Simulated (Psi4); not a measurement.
# MgHSCl (SMILES [SH][Mg][Cl]): levels of theory compared

Aim: a comparison of 6 runs (HF/STO-3G, HF/3-21G, CAM-B3LYP/def2-SVP, PBE0/def2-TZVP, PBE0-D2/heavy-aug-cc-pVTZ, MP2/cc-pCVTZ) of MgHSCl. 

Program for the calculation: Psi4 1.11.

3 further runs of the same task are left out: 3 set aside as unsound or not needed.

**1. Starting point**

The species is MgHSCl (4 atoms), meant as a singlet with charge 0. As SMILES, `[SH][Mg][Cl]`. The coordinates come from a PBE0-D4/def2-TZVP relaxation.

Bond lengths: S1–Mg2 2.277 Å, Mg2–Cl3 2.177 Å, S1–H4 1.345 Å. Angles: S1–Mg2–Cl3 179.3°, Mg2–S1–H4 92.5°.

**2. The energy at HF/STO-3G (run 1)**

job.py

```python
import psi4

psi4.set_memory('1600 MB')
psi4.set_num_threads(1)
psi4.set_output_file('output.dat', False)

mol = psi4.geometry("""
0 1
S     -0.319800     1.572300    -0.514300
Mg    -0.241400    -0.656200    -0.055400
Cl    -0.189400    -2.791200     0.368500
H      0.806300     1.814800     0.180700
symmetry c1
no_reorient
no_com
""")

psi4.set_options({
    'reference': 'rhf',
    'puream': True,
    'e_convergence': 1e-09,
    'd_convergence': 1e-08,
    'scf_type': 'pk',
})

energy_value, wavefunction = psi4.energy("hf/STO-3G", return_wfn=True)
psi4.oeprop(wavefunction, "QUADRUPOLE", "LOWDIN_CHARGES", "MULLIKEN_CHARGES", title="HF")
print(f'hf/STO-3G energy: {energy_value:.10f} Eh')
```

On the command line:

```
$ python job.py
```

output.dat:

```text
[...]
  Running in c1 symmetry.
[...]
  Nuclear repulsion =  137.084831854786188
[...]
  Multiplicity = 1
[...]
  Nalpha       = 23
  Nbeta        = 23
[...]
    Number of basis functions: 28
[...]
   @RHF iter   1: -1045.49148548112544   -1.74360e+00   1.12227e-02 ADIIS/DIIS
[...]
   @RHF iter   9: -1045.59939243695317    2.27374e-13   2.88299e-09 DIIS
[...]
    Orbital Energies [Eh]
    ---------------------
    Doubly Occupied:
       1A   -103.513745     2A    -90.613650     3A    -48.658319
       4A    -10.217637     5A     -8.535026     6A     -7.660085
       7A     -7.657042     8A     -7.657033     9A     -6.166909
      10A     -6.164936    11A     -6.162505    12A     -3.759476
      13A     -2.197420    14A     -2.195883    15A     -2.195830
      16A     -0.912609    17A     -0.818778    18A     -0.410587
      19A     -0.369026    20A     -0.329624    21A     -0.329372
      22A     -0.268165    23A     -0.229931
[...]
  @RHF Final Energy: -1045.59939243695317
   => Energetics <=
    Nuclear Repulsion Energy =            137.0848318547861879
    One-Electron Energy =               -1731.3212785296254879
    Two-Electron Energy =                 548.6370542378859909
    Total Energy =                      -1045.5993924369531669
[...]
 Multipole Moments:
 ------------------------------------------------------------------------------------
     Multipole            Electronic (a.u.)      Nuclear  (a.u.)        Total (a.u.)
 ------------------------------------------------------------------------------------
 L = 1.  Multiply by 2.5417464519 to convert [e a0] to [Debye]
 Dipole X            :         19.8546957          -19.7043633            0.1503324
 Dipole Y            :         54.2291314          -53.5797828            0.6493486
 Dipole Z            :          4.6075392           -4.6268054           -0.0192662
 Magnitude           :                                                    0.6668018
 L = 2.  Multiply by 1.3450342976 to convert [e a0^2] to [Debye ang]
 Quadrupole XX       :        -34.1306180           12.8400849          -21.2905331
 Quadrupole XY       :        -14.5266158           15.3774141            0.8507983
[...]
  Mulliken Charges: (a.u.)
   Center  Symbol    Alpha    Beta     Spin     Total
       1     S     8.13366  8.13366  0.00000 -0.26733
       2    MG     5.51356  5.51356  0.00000  0.97287
       3    CL     8.80683  8.80683  0.00000 -0.61366
       4     H     0.54594  0.54594  0.00000 -0.09188
   Total alpha = 23.00000, Total beta = 23.00000, Total charge = -0.00000
  Lowdin Charges: (a.u.)
   Center  Symbol    Alpha    Beta     Spin     Total
       1     S     8.10182  8.10182  0.00000 -0.20363
       2    MG     5.58515  5.58515  0.00000  0.82971
[...]
```

Standard output:

```text
hf/STO-3G energy: -1045.5993924370 Eh
```

Run time: 1.9 s. Hardware: 1 thread of AMD EPYC 7B13 (Zen 3), shared host; peak memory 0.18 GiB.

**3. The energy at HF/3-21G (run 2)**

calc.inp

```
memory 1600 MB

molecule {
  0 1
  S     -0.319800     1.572300    -0.514300
  Mg    -0.241400    -0.656200    -0.055400
  Cl    -0.189400    -2.791200     0.368500
  H      0.806300     1.814800     0.180700
  symmetry c1
  no_reorient
  no_com
}

set {
  puream true
  e_convergence 1e-09
  d_convergence 1e-08
  scf_type pk
}

e, wfn = energy('hf/3-21G', return_wfn=True)
oeprop(wfn, 'QUADRUPOLE', 'MULLIKEN_CHARGES', 'DIPOLE')
```

On the command line:

```
$ psi4 -i calc.inp -o calc.out -n 1
```

calc.out:

```text
[...]
  Running in c1 symmetry.
[...]
  Nuclear repulsion =  137.084831854786188
[...]
  Multiplicity = 1
[...]
  Nalpha       = 23
  Nbeta        = 23
[...]
    Number of basis functions: 41
[...]
   @RHF iter   1: -1051.97176785306124   -5.68260e-01   7.48681e-03 ADIIS/DIIS
[...]
   @RHF iter  10: -1052.04557536958623   -6.82121e-12   7.61533e-09 DIIS
[...]
    Orbital Energies [Eh]
    ---------------------
    Doubly Occupied:
       1A   -104.073008     2A    -91.298460     3A    -48.758452
       4A    -10.465693     5A     -8.897743     6A     -7.928505
       7A     -7.925915     8A     -7.925888     9A     -6.572674
      10A     -6.570544    11A     -6.568159    12A     -3.830762
      13A     -2.343191    14A     -2.341438    15A     -2.341036
      16A     -1.054277    17A     -0.955405    18A     -0.533981
      19A     -0.489208    20A     -0.450645    21A     -0.450244
      22A     -0.416746    23A     -0.381840
[...]
  @RHF Final Energy: -1052.04557536958623
   => Energetics <=
    Nuclear Repulsion Energy =            137.0848318547861879
    One-Electron Energy =               -1733.1131849282148778
    Two-Electron Energy =                 543.9827777038425438
    Total Energy =                      -1052.0455753695860039
[...]
 Multipole Moments:
 ------------------------------------------------------------------------------------
     Multipole            Electronic (a.u.)      Nuclear  (a.u.)        Total (a.u.)
 ------------------------------------------------------------------------------------
 L = 1.  Multiply by 2.5417464519 to convert [e a0] to [Debye]
 Dipole X            :         20.0936196          -19.7043633            0.3892563
 Dipole Y            :         53.9169394          -53.5797828            0.3371567
 Dipole Z            :          4.8214123           -4.6268054            0.1946069
 Magnitude           :                                                    0.5505152
 L = 2.  Multiply by 1.3450342976 to convert [e a0^2] to [Debye ang]
 Quadrupole XX       :        -38.8254050           12.8400849          -25.9853201
 Quadrupole XY       :        -13.2706716           15.3774141            2.1067425
[...]
  Mulliken Charges: (a.u.)
   Center  Symbol    Alpha    Beta     Spin     Total
       1     S     8.26807  8.26807  0.00000 -0.53614
       2    MG     5.46924  5.46924  0.00000  1.06153
       3    CL     8.79200  8.79200  0.00000 -0.58400
       4     H     0.47070  0.47070  0.00000  0.05861
   Total alpha = 23.00000, Total beta = 23.00000, Total charge = -0.00000
    Psi4 run time: 0:00:00.72
```

Run time: 1.9 s. Hardware: 1 thread of AMD EPYC 7B13 (Zen 3), shared host; peak memory 0.18 GiB.

Runs 3 to 5 aren't shown in full; the table further down has their settings and results.

**4. A single-point energy at MP2/cc-pCVTZ (density fitting, density fitting for correlation) (run 6)**

job.in

```
memory 1600 mb

molecule m {
  0 1
  S     -0.319800     1.572300    -0.514300
  Mg    -0.241400    -0.656200    -0.055400
  Cl    -0.189400    -2.791200     0.368500
  H      0.806300     1.814800     0.180700
  units angstrom
}

set reference rhf
set scf_type df
set mp2_type df

energy("mp2/cc-pCVTZ")
print_variables()
```

On the command line:

```
$ psi4 -i job.in -o job.out -n 1
```

job.out:

```text
[...]
  Running in c1 symmetry.
[...]
  Nuclear repulsion =  137.084831854786188
[...]
  Multiplicity = 1
[...]
  Nalpha       = 23
  Nbeta        = 23
[...]
    Number of basis functions: 191
[...]
   @DF-RHF iter   1: -1057.32792038922094   -7.20130e-01   2.38956e-03 ADIIS/DIIS
[...]
   @DF-RHF iter  11: -1057.40352335762987   -1.13687e-12   2.95691e-09 DIIS
[...]
    Orbital Energies [Eh]
    ---------------------
    Doubly Occupied:
       1A   -104.796156     2A    -91.933188     3A    -49.082799
       4A    -10.522131     5A     -8.936151     6A     -7.988362
       7A     -7.987859     8A     -7.987854     9A     -6.617353
      10A     -6.616502    11A     -6.615990    12A     -3.821333
      13A     -2.342011    14A     -2.341662    15A     -2.341092
      16A     -1.043647    17A     -0.931668    18A     -0.530337
      19A     -0.489046    20A     -0.445963    21A     -0.445914
      22A     -0.411510    23A     -0.372225
[...]
  @DF-RHF Final Energy: -1057.40352335762987
   => Energetics <=
    Nuclear Repulsion Energy =            137.0848318547861879
    One-Electron Energy =               -1739.7752003945740853
    Two-Electron Energy =                 545.2868451821578901
    Total Energy =                      -1057.4035233576300925
[...]
 Multipole Moments:
 ------------------------------------------------------------------------------------
     Multipole            Electronic (a.u.)      Nuclear  (a.u.)        Total (a.u.)
 ------------------------------------------------------------------------------------
 L = 1.  Multiply by 2.5417464519 to convert [e a0] to [Debye]
 Dipole X            :         -0.7062918            0.9322652            0.2259734
 Dipole Y            :         -4.0748210            4.3303694            0.2555484
 Dipole Z            :          0.2813189           -0.1790903            0.1022286
 Magnitude           :                                                    0.3561175
[...]
```

It took 9.9 s on 1 thread of AMD EPYC 7B13 (Zen 3), shared host; peak memory 0.49 GiB.

**5. All runs side by side**

```csv
run,level,task,integration grid,energy (Eh),dipole moment (D),HOMO energy (eV),LUMO energy (eV),wall time
1,HF/STO-3G,energy,–,-1045.599392,1.69,-6.26,8.03,1.9 s
2,HF/3-21G,energy,–,-1052.045575,1.40,-10.39,0.46,1.9 s
3,CAM-B3LYP/def2-SVP,gradient,99 radial × 590 angular,-1058.874162,1.01,-8.62,-0.76,8.7 s
4,PBE0/def2-TZVP,energy,99 radial × 590 angular,-1058.822318,0.95,-7.45,-1.62,19 s
5,PBE0-D2/heavy-aug-cc-pVTZ (density fitting),energy,75 radial × 302 angular,-1058.845295,0.89,-7.48,-1.65,10 s
6,"MP2/cc-pCVTZ (density fitting, density fitting for correlation)",energy,–,-1058.780668,–,-10.13,0.61,9.9 s
```

**6. Outcome**

| quantity | value |
| --- | --- |
| run 6: total energy | -1058.78067 Eh |
| run 6: HOMO energy (Hartree–Fock orbitals) | -10.13 eV |
| run 6: LUMO energy (Hartree–Fock orbitals) | 0.61 eV |
| run 6: HOMO–LUMO gap (Hartree–Fock orbitals) | 10.74 eV |
| run 6: correlation energy | -1377.1 mEh |

What this shows: Over runs 1, 2, 3, 4, 5 the dipole moment (its size) runs from 0.89 D (PBE0-D2/heavy-aug-cc-pVTZ) to 1.69 D (HF/STO-3G). The two ends differ in method and basis. Over runs 1, 2, 3, 4, 5 the HOMO–LUMO gap runs from 5.82 eV (PBE0-D2/heavy-aug-cc-pVTZ) to 14.28 eV (HF/STO-3G). Totals of different functionals can't be ranked against each other. In run 1 the basis is minimal, so the values are rough. All runs together took 51 s, the longest 19 s.
